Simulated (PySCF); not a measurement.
Species: C2H3N3.
Numbering: `[cH:1]1[cH:2][nH:3][n:4][n:5]1` (hydrogens: H6 on C1; H7 on C2; H8 on N3)

Computed geometry: GFN2-xTB, gas phase.

Task: Give the optimised bond lengths and angles.

Result: 
| bond | length (pm) |
| --- | --- |
| C1–C2 | 137.5 |
| C2–N3 | 135.3 |
| N3–N4 | 132.9 |
| N4–N5 | 127.4 |
| C1–N5 | 134.8 |
| C1–H6 | 107.0 |
| C2–H7 | 106.9 |
| N3–H8 | 100.8 |

A selection of angles:
| angle | degrees |
| --- | --- |
| C2–C1–N5 | 108.0 |
| C2–C1–H6 | 130.2 |
| N5–C1–H6 | 121.8 |
| C1–C2–N3 | 103.7 |
| C1–C2–H7 | 133.0 |
| N3–C2–H7 | 123.3 |
| C2–N3–N4 | 110.2 |
| C2–N3–H8 | 128.6 |
| N4–N3–H8 | 121.2 |
| N3–N4–N5 | 108.6 |
| C1–N5–N4 | 109.5 |

The 5 heavy atoms lie in one plane (0.000 Å rms). N3 (pyrrole-type nitrogen) is planar (angles 128.6°, 121.2° and 110.2°, sum 360.0°, 0.00 Å off the plane of its three neighbours). The 5-membered ring C1–C2–N3–N4–N5 has internal angles of 103.7° to 110.2°; it is planar, 0.00 Å rms from its mean plane, widest ring torsion 0°. The 2 N–N bonds span 1.274 Å (N4–N5, aromatic) to 1.329 Å (N3–N4, aromatic), a spread of 0.055 Å.

Point group: Cs (every atom within 0.08 Å of its image). GFN2-xTB frequencies: not computed here.

Cost: the TDDFT PBE0/def2-SVPD run behind this (8 atoms in its input) needed 11 s of wall time on one thread (processor not recorded).
